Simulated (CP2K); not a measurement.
# [BPH5]− (SMILES [BH3-]P) at GFN2-xTB

Aim: the energy change on altering one bond length of [BPH5]− at GFN2-xTB, from 2 runs. 

The results are computed with CP2K 2026.2.

1 further run of the same task is left out (set aside as unsound or not needed).

## (1) The system as given

[BPH5]−: 7 atoms, total charge -1, spin state singlet. SMILES: `[BH3-]P`. The shape is that of a GFN2-xTB optimisation.

Bond lengths: B1–P2 1.992 Å, B1–H3 1.212 Å, B1–H4 1.212 Å, B1–H5 1.210 Å, P2–H6 1.385 Å, P2–H7 1.385 Å. Angles: B1–P2–H6 99.5°, B1–P2–H7 99.7°, P2–B1–H3 106.1°, P2–B1–H4 106.1°, P2–B1–H5 108.9°, H6–P2–H7 90.6°, H3–B1–H4 110.9°, H3–B1–H5 112.3°, H4–B1–H5 112.2°.

## (2) The energy at GFN2-xTB

molecule.xyz reads:

```xyz
7

B     -0.506120    -0.519900    -0.363840
P      0.697480     0.300190     0.995330
H     -1.584360    -0.644230     0.174420
H     -0.027360    -1.601150    -0.627340
H     -0.557520     0.205550    -1.330350
H      0.219110     1.599520     0.971100
H      1.758760     0.660030     0.180690
```

mol.inp reads:

```
&GLOBAL
  PROJECT_NAME mol
  RUN_TYPE ENERGY
  PRINT_LEVEL MEDIUM
&END GLOBAL
&FORCE_EVAL
  METHOD QUICKSTEP
  &DFT
    CHARGE -1
    MULTIPLICITY 1
    &QS
      METHOD XTB
      EPS_DEFAULT 1.0E-10
      &XTB
        GFN_TYPE TBLITE
        &TBLITE
          METHOD GFN2
        &END TBLITE
        CHECK_ATOMIC_CHARGES F
      &END XTB
    &END QS
    &POISSON
      PERIODIC NONE
      POISSON_SOLVER ANALYTIC
    &END POISSON
    &SCF
      SCF_GUESS ATOMIC
      EPS_SCF 1.0E-07
      MAX_SCF 150
      ADDED_MOS 8
      &DIAGONALIZATION
        ALGORITHM STANDARD
      &END DIAGONALIZATION
      &MIXING
        METHOD DIRECT_P_MIXING
        ALPHA 0.4
      &END MIXING
      &SMEAR ON
        METHOD FERMI_DIRAC
        ELECTRONIC_TEMPERATURE [K] 300
      &END SMEAR
    &END SCF
    &PRINT
      &MOMENTS
        PERIODIC F
        REFERENCE COM
        MAX_MOMENT 1
      &END MOMENTS
      &MO ON
        ENERGIES T
        OCCUPATION_NUMBERS T
        NDIGITS 6
        &EACH
          QS_SCF 0
        &END EACH
        ADD_LAST NUMERIC
      &END MO
      &HIRSHFELD OFF
      &END HIRSHFELD
    &END PRINT
  &END DFT
  &SUBSYS
    &CELL
      ABC [angstrom] 15.3 15.2 14.3
      PERIODIC NONE
    &END CELL
    &TOPOLOGY
      COORD_FILE_NAME molecule.xyz
      COORD_FILE_FORMAT XYZ
      &CENTER_COORDINATES
      &END CENTER_COORDINATES
    &END TOPOLOGY
  &END SUBSYS
&END FORCE_EVAL
```

Command:

```bash
OMP_NUM_THREADS=1 cp2k.psmp -i mol.inp -o mol.out
```

Standard output (excerpt; [...] marks lines left out):

```text
CP2K| version string:                                       CP2K version 2026.2
[...]
 GLOBAL| Method name                                                        CP2K
[...]
 GLOBAL| Run type                                                         ENERGY
[...]
                             - Atoms:                                          7
[...]
                             - Spherical basis functions:                     18
[...]
 Number of electrons:                                                         14
[...]
  *** SCF run converged in    14 steps ***
[...]
  Fermi energy:                                                -0.03490209676460
[...]
 TB_DIPOLE| Moment [Debye]          1.73975242       1.36911513       1.75146335
 TB_DIPOLE| Derivative [a.u.]       0.00000000       0.00000000       0.00000000
[...]
 ENERGY| Total FORCE_EVAL ( QS ) energy [hartree]             -6.504045195877451
[...]
```

Run time: 0.46 s. Hardware: 1 thread of Arm Neoverse N1, shared host; peak memory 0.14 GiB.

## (3) The distorted shape

molecule.xyz reads:

```xyz
7

B     -0.673673    -0.141491    -0.271622
P      0.529927     0.678599     1.087548
H     -1.751913    -0.265821     0.266638
H     -0.027360    -1.601150    -0.627340
H     -0.725073     0.583959    -1.238132
H      0.051557     1.977929     1.063318
H      1.591207     1.038439     0.272908
```

qs.inp reads:

```
&GLOBAL
    PROJECT_NAME qs
    RUN_TYPE ENERGY
    PRINT_LEVEL MEDIUM
&END GLOBAL
&FORCE_EVAL
    METHOD Quickstep
    &DFT
        CHARGE -1
        MULTIPLICITY 1
        &QS
            METHOD XTB
            EPS_DEFAULT 1.0E-10
            &XTB
                GFN_TYPE TBLITE
                &TBLITE
                    METHOD GFN2
                &END TBLITE
                CHECK_ATOMIC_CHARGES F
            &END XTB
        &END QS
        &POISSON
            PERIODIC NONE
            POISSON_SOLVER ANALYTIC
        &END POISSON
        &SCF
            SCF_GUESS ATOMIC
            EPS_SCF 1.0E-07
            MAX_SCF 150
            ADDED_MOS 8
            &DIAGONALIZATION
                ALGORITHM STANDARD
            &END DIAGONALIZATION
            &MIXING
                METHOD DIRECT_P_MIXING
                ALPHA 0.4
            &END MIXING
            &SMEAR ON
                METHOD FERMI_DIRAC
                ELECTRONIC_TEMPERATURE [K] 300
            &END SMEAR
        &END SCF
        &PRINT
            &MOMENTS
                PERIODIC F
                REFERENCE COM
                MAX_MOMENT 1
            &END MOMENTS
            &MO ON
                ENERGIES T
                OCCUPATION_NUMBERS T
                NDIGITS 6
                &EACH
                    QS_SCF 0
                &END EACH
                ADD_LAST NUMERIC
            &END MO
            &HIRSHFELD OFF
            &END HIRSHFELD
        &END PRINT
    &END DFT
    &SUBSYS
        &CELL
            ABC [angstrom] 15.3 15.6 14.3
            PERIODIC NONE
        &END CELL
        &TOPOLOGY
            COORD_FILE_NAME molecule.xyz
            COORD_FILE_FORMAT XYZ
            &CENTER_COORDINATES
            &END CENTER_COORDINATES
        &END TOPOLOGY
    &END SUBSYS
&END FORCE_EVAL
```

Command:

```bash
OMP_NUM_THREADS=1 cp2k.psmp -i qs.inp > qs.out 2>&1
```

Standard output (excerpt; [...] marks lines left out):

```text
CP2K| version string:                                       CP2K version 2026.2
[...]
 GLOBAL| Method name                                                        CP2K
[...]
 GLOBAL| Run type                                                         ENERGY
[...]
                             - Atoms:                                          7
[...]
                             - Spherical basis functions:                     18
[...]
 Number of electrons:                                                         14
[...]
  *** SCF run converged in    15 steps ***
[...]
  Fermi energy:                                                -0.04257268370502
[...]
 TB_DIPOLE| Moment [Debye]          1.23338612       3.11501409       2.36864993
 TB_DIPOLE| Derivative [a.u.]       0.00000000       0.00000000       0.00000000
[...]
 ENERGY| Total FORCE_EVAL ( QS ) energy [hartree]             -6.479055840920647
[...]
```

Wall time 0.46 s (1 thread of Arm Neoverse N1, shared host); peak memory 0.14 GiB.

## (4) Summary of results

At GFN2-xTB:

| quantity | value |
| --- | --- |
| first shape: total energy | -6.50405 Eh |
| first shape: HOMO energy | -4.29 eV |
| first shape: LUMO energy | -0.04 eV |
| first shape: HOMO–LUMO gap | 4.25 eV |
| distorted shape: total energy | -6.47906 Eh |
| distorted shape: HOMO energy | -4.66 eV |
| distorted shape: LUMO energy | -0.24 eV |
| distorted shape: HOMO–LUMO gap | 4.41 eV |
| energy change with the B1–H4 bond stretched from 1.212 to 1.635 Å | 0.680 eV |

What this shows: With the B1–H4 bond stretched from 1.212 to 1.635 Å the energy rises by 0.68 eV (65.6 kJ/mol). 
